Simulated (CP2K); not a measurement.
# A workflow on C3H5Cl (allyl chloride), part 2 of 2

CP2K 2026.2. The steps go on from the part before.

## (4) The doublet cation: a single-point energy at UMP2/cc-pVDZ (run 6)

molecule.xyz reads:

```xyz
9

C     -0.302220     1.308180    -0.456630
C      0.379950     0.180650    -0.372400
C      0.088520    -0.887550     0.619870
Cl    -0.420340    -2.385870    -0.239580
H     -0.065220     2.061350    -1.187710
H     -1.120090     1.527530     0.209810
H      1.192540    -0.030220    -1.053630
H     -0.728120    -0.614430     1.286390
H      0.974970    -1.159640     1.193890
```

qs.inp reads:

```
&GLOBAL
    PROJECT_NAME qs
    RUN_TYPE ENERGY
    PRINT_LEVEL MEDIUM
&END GLOBAL
&FORCE_EVAL
    METHOD QUICKSTEP
    &DFT
        BASIS_SET_FILE_NAME ./cc_pvdz.basis
        POTENTIAL_FILE_NAME POTENTIAL
        CHARGE 1
        MULTIPLICITY 2
        SPIN_POLARIZED T
        &QS
            METHOD GAPW
            EPS_DEFAULT 1.0E-10
        &END QS
        &MGRID
            CUTOFF 400
            REL_CUTOFF 50
            NGRIDS 4
        &END MGRID
        &POISSON
            PERIODIC NONE
            POISSON_SOLVER MULTIPOLE
        &END POISSON
        &SCF
            SCF_GUESS ATOMIC
            EPS_SCF 1.0E-06
            MAX_SCF 30
            &OT
                MINIMIZER DIIS
                PRECONDITIONER FULL_SINGLE_INVERSE
            &END OT
            &OUTER_SCF
                EPS_SCF 1.0E-06
                MAX_SCF 10
            &END OUTER_SCF
        &END SCF
        &XC
            &XC_FUNCTIONAL NONE
            &END XC_FUNCTIONAL
            &HF
                FRACTION 1
                &SCREENING
                    EPS_SCHWARZ 1.0E-09
                &END SCREENING
                &MEMORY
                    MAX_MEMORY 1750
                &END MEMORY
            &END HF
            &WF_CORRELATION
                &MP2
                    METHOD DIRECT_CANONICAL
                &END MP2
                MEMORY 1500
            &END WF_CORRELATION
        &END XC
        &PRINT
            &MOMENTS
                PERIODIC F
                REFERENCE COM
                MAX_MOMENT 1
            &END MOMENTS
            &MO_CUBES
                NLUMO 3
                NHOMO -1
                WRITE_CUBE F
            &END MO_CUBES
            &HIRSHFELD OFF
            &END HIRSHFELD
        &END PRINT
    &END DFT
    &SUBSYS
        &CELL
            ABC 9.3 11.4 9.5
            PERIODIC NONE
        &END CELL
        &TOPOLOGY
            COORD_FILE_NAME molecule.xyz
            COORD_FILE_FORMAT XYZ
            &CENTER_COORDINATES
            &END CENTER_COORDINATES
        &END TOPOLOGY
        &KIND C
            BASIS_SET cc-pVDZ
            POTENTIAL ALL
        &END KIND
        &KIND Cl
            BASIS_SET cc-pVDZ
            POTENTIAL ALL
        &END KIND
        &KIND H
            BASIS_SET cc-pVDZ
            POTENTIAL ALL
        &END KIND
    &END SUBSYS
&END FORCE_EVAL
```

Command:

```console
$ OMP_NUM_THREADS=2 cp2k.psmp qs.inp > qs.out
```

The program printed:

```text
CP2K| version string:                                       CP2K version 2026.2
 CP2K| Input file name                                                    qs.inp

[... 303 lines left out ...]
  Decoupling Energy:                                               0.0989756322
[... 123 lines left out ...]
  Decoupling Energy:                                               0.0895325497
[... 123 lines left out ...]
  Decoupling Energy:                                               0.0889651014
[... 147 lines left out ...]
  Decoupling Energy:                                               0.0962111603
[... 123 lines left out ...]
  Decoupling Energy:                                               0.0887427661
[... 134 lines left out ...]
  Hartree energy:                                              86.30089278184435
[... 136 lines left out ...]
  Decoupling Energy:                                               0.0887717718
[... 123 lines left out ...]
  Decoupling Energy:                                               0.0889483691
[... 132 lines left out ...]
  Hartree-Fock Exchange energy:                               -44.62947397317092
[... 1 line left out ...]
  GAPW| Exc from hard and soft atomic rho1:                     0.00000000000000
  GAPW| local Eh = 1 center integrals:                        -37.47790600575850

  Total energy:                                              -575.63674160706125

  outer SCF iter =   11 RMS gradient =   0.18E-02 energy =       -575.6367416071
  outer SCF loop FAILED to converge after   11 iterations or  330 steps

 *******************************************************************************
 *   ___                                                                       *
 *  /   \                                                                      *
 * [ABORT]                                                                     *
 *  \___/     SCF run NOT converged. To continue the calculation regardless,   *
 *    |             please set the keyword IGNORE_CONVERGENCE_FAILURE.         *
 *  O/|                                                                        *
 * /| |                                                                        *
 * / \                                                            qs_scf.F:702 *
 *******************************************************************************

 ===== Routine Calling Stack =====

            3 scf_env_do_scf
            2 qs_energies
            1 CP2K

Program received signal SIGABRT: Process abort signal.
```

It took 4.3 min on 2 threads of Arm Neoverse V1, shared host; peak memory 1 GiB.

No converged result was reached.

Run 7 isn't shown in full; the table further down has it.

## (5) The doublet cation: the energy at UMP2/cc-pVDZ (run 8)

molecule.xyz is that of step 4.

mol.inp reads:

```
&GLOBAL
    PROJECT mol
    RUN_TYPE ENERGY
    PRINT_LEVEL MEDIUM
&END GLOBAL

&FORCE_EVAL
    METHOD QUICKSTEP
    &DFT
        BASIS_SET_FILE_NAME ./cc_pvdz.basis
        POTENTIAL_FILE_NAME POTENTIAL
        CHARGE 1
        MULTIPLICITY 2
        SPIN_POLARIZED T
        # Quickstep
        &QS
            METHOD GAPW
            EPS_DEFAULT 1.0E-10
        &END QS
        # plane-wave cutoff in Ry
        &MGRID
            CUTOFF 550
            REL_CUTOFF 50
            NGRIDS 4
        &END MGRID
        # isolated system
        &POISSON
            PERIODIC NONE
            POISSON_SOLVER MULTIPOLE
        &END POISSON
        # self-consistent field
        &SCF
            SCF_GUESS ATOMIC
            EPS_SCF 1.0E-06
            MAX_SCF 30
            &OT ON
                MINIMIZER DIIS
                PRECONDITIONER FULL_SINGLE_INVERSE
            &END OT
            &OUTER_SCF
                EPS_SCF 1.0E-06
                MAX_SCF 10
            &END OUTER_SCF
        &END SCF
        &XC
            &XC_FUNCTIONAL NONE
            &END XC_FUNCTIONAL
            &HF
                FRACTION 1
                &SCREENING
                    EPS_SCHWARZ 1.0E-09
                    SCREEN_ON_INITIAL_P F
                &END SCREENING
                &INTERACTION_POTENTIAL
                    POTENTIAL_TYPE COULOMB
                &END INTERACTION_POTENTIAL
                &MEMORY
                    MAX_MEMORY 1750
                &END MEMORY
            &END HF
            &WF_CORRELATION
                &MP2
                    METHOD DIRECT_CANONICAL
                &END MP2
                MEMORY 1500
            &END WF_CORRELATION
        &END XC
        &PRINT
            &MOMENTS
                PERIODIC F
                REFERENCE COM
                MAX_MOMENT 1
            &END MOMENTS
            &MO_CUBES
                NLUMO 3
                NHOMO -1
                WRITE_CUBE F
            &END MO_CUBES
            &HIRSHFELD OFF
            &END HIRSHFELD
        &END PRINT
    &END DFT
    &SUBSYS
        &CELL
            ABC [angstrom] 9.3 11.4 9.5
            PERIODIC NONE
        &END CELL
        &TOPOLOGY
            COORD_FILE_NAME molecule.xyz
            COORD_FILE_FORMAT XYZ
            &CENTER_COORDINATES
            &END CENTER_COORDINATES
        &END TOPOLOGY
        &KIND C
            BASIS_SET cc-pVDZ
            POTENTIAL ALL
        &END KIND
        &KIND Cl
            BASIS_SET cc-pVDZ
            POTENTIAL ALL
        &END KIND
        &KIND H
            BASIS_SET cc-pVDZ
            POTENTIAL ALL
        &END KIND
    &END SUBSYS
&END FORCE_EVAL
```

Command:

```console
$ OMP_NUM_THREADS=2 cp2k.psmp -i mol.inp > mol.out 2>&1
```

The program printed:

```text
CP2K| version string:                                       CP2K version 2026.2
 CP2K| Input file name                                                   mol.inp

[... 303 lines left out ...]
  Decoupling Energy:                                               0.0989756319
[... 123 lines left out ...]
  Decoupling Energy:                                               0.0895325522
[... 123 lines left out ...]
  Decoupling Energy:                                               0.0889782472
[... 147 lines left out ...]
  Decoupling Energy:                                               0.0888400949
[... 123 lines left out ...]
  Decoupling Energy:                                               0.0887515526
[... 134 lines left out ...]
  Hartree energy:                                              85.28801903987609
[... 136 lines left out ...]
  Decoupling Energy:                                               0.0887030363
[... 123 lines left out ...]
  Decoupling Energy:                                               0.0886958735
[... 132 lines left out ...]
  Hartree-Fock Exchange energy:                               -44.58995202982113
[... 1 line left out ...]
  GAPW| Exc from hard and soft atomic rho1:                     0.00000000000000
  GAPW| local Eh = 1 center integrals:                        -37.46380021045500

  Total energy:                                              -575.63814037682755

  outer SCF iter =   11 RMS gradient =   0.24E-02 energy =       -575.6381403768
  outer SCF loop FAILED to converge after   11 iterations or  330 steps

 *******************************************************************************
 *   ___                                                                       *
 *  /   \                                                                      *
 * [ABORT]                                                                     *
 *  \___/     SCF run NOT converged. To continue the calculation regardless,   *
 *    |             please set the keyword IGNORE_CONVERGENCE_FAILURE.         *
 *  O/|                                                                        *
 * /| |                                                                        *
 * / \                                                            qs_scf.F:702 *
 *******************************************************************************

 ===== Routine Calling Stack =====

            3 scf_env_do_scf
            2 qs_energies
            1 CP2K

Program received signal SIGABRT: Process abort signal.
```

Wall time 6.1 min (2 threads of Arm Neoverse V1, shared host); peak memory 1.3 GiB.

The run stopped without converging.

## (6) The series

```
run         level  cutoff  iteration cap  partner    energy (Eh)  wall time
  1   MP2/cc-pVDZ     200            100     base    -576.559677       15 s
  2  UMP2/cc-pVDZ     200             30   cation  not converged       88 s
  3   MP2/cc-pVDZ     280            100     base    -576.560435       16 s
  4  UMP2/cc-pVDZ     280             30   cation  not converged    2.2 min
  5   MP2/cc-pVDZ     400            100     base    -576.560435       20 s
  6  UMP2/cc-pVDZ     400             30   cation  not converged    4.3 min
  7   MP2/cc-pVDZ     550            100     base    -576.560435       23 s
  8  UMP2/cc-pVDZ     550             30   cation  not converged    6.1 min
```

Convergence of the total energy of singlet C3H5Cl with the cutoff, against the last point:

```
cutoff  from the last (mEh)  wall time
200 Ry               +0.759       15 s
280 Ry               +0.001       16 s
400 Ry               +0.000       20 s
550 Ry               +0.000       23 s
```

Convergence of the dipole moment (of the density that the program reports) of singlet C3H5Cl with the cutoff, against the last point:

```
cutoff  from the last (D)  wall time
200 Ry            -0.0014       15 s
280 Ry            -0.0000       16 s
400 Ry            +0.0000       20 s
550 Ry            +0.0000       23 s
```

## (7) What came out

What follows sums up all 2 parts.

| quantity | value |
| --- | --- |
| run 7, MP2/cc-pVDZ: total energy | -576.56044 Eh |
| run 7, MP2/cc-pVDZ: dipole moment (of the density that the program reports) | 2.27 D |
| run 7, MP2/cc-pVDZ: HOMO energy (Hartree–Fock orbitals) | -10.33 eV |
| run 7, MP2/cc-pVDZ: LUMO energy (Hartree–Fock orbitals) | 3.94 eV |
| run 7, MP2/cc-pVDZ: HOMO–LUMO gap (Hartree–Fock orbitals) | 14.26 eV |
| run 7, MP2/cc-pVDZ: correlation energy | -557.2 mEh |

**Reading.** For the total energy of singlet C3H5Cl to stay within 0.5 mEh of the last point, 280 Ry is the first point of the series from which all later ones do (16 s against 23 s). For the total energy of singlet C3H5Cl to stay within 0.01 mEh of the last point, 280 Ry is the first point of the series from which all later ones do (16 s against 23 s). Over the runs the total energy spans 0.021 eV. All runs together took 15 min, the longest 6.1 min. 4 of the 8 runs did not end normally.
